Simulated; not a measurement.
Ideal-gas functions of C$_{2}$H$_{2}$N$_{2}$S (`c1cnsn1`) at 298.15 K and 1 bar, from a frequency run at PBE0-D4/def2-TZVP.

Molar mass 86.12 g/mol, point group C2v (symmetry number 2), electronic degeneracy 1, moments of inertia 58.332, 78.991, 137.323 u Å². Harmonic wavenumbers (cm⁻¹, unscaled): 541, 633, 716, 826, 850, 866, 914, 942, 1074, 1257, 1314, 1414, 1527, 3219, 3235.

Use S(trans) = R[1.5 ln M + 2.5 ln T − 1.1517]; rotational temperatures θ = 24.2544 K / I; S(rot) = R[ln(√π/σ · √(T³/θAθBθC)) + 1.5]; for each mode x = 1.438777 ν̃/T, S = R[x/(eˣ − 1) − ln(1 − e⁻ˣ)] and H = RT x/(eˣ − 1); 1 cm⁻¹ = 0.0119627 kJ/mol; R = 8.31446 J/(mol·K).

Task: By hand: the entropy, in J/(mol·K).

Result: Translation 164.4. Rotation: θ = 0.4158, 0.3071, 0.1766 K, giving 98.3. Vibration, mode by mode: 2.36, 1.66, 1.20, 0.78, 0.71, 0.67, 0.55, 0.49, 0.29, 0.14, 0.11, 0.07, 0.04, 0.00, 0.00, in all 9.1. Electronic 0.0. Sum 271.8 J/(mol·K).

Task: By hand: H − E and G − E in kJ/mol, counted from the electronic energy.

Result: Zero-point energy ½ × 19328 × 0.0119627 = 115.6; thermal vibration 2.1; translation, rotation and pV give 4 RT = 9.9. H − E = 127.6 kJ/mol, and G − E = 127.6 − 298.15 × 271.8/1000 = 46.6 kJ/mol.

Vibration gives 3 % of the entropy.

Wall times of runs on this molecule (7 atoms): PBE0-D4/def2-TZVP vibrational analysis, 46 s; PBE0-D4/def2-TZVP relaxation, 66 s. They ran on one NVIDIA H100 GPU, with 2 threads of AMD EPYC 7R13. The hosts and some GPUs were shared, so the times are rough. The program was a development build.
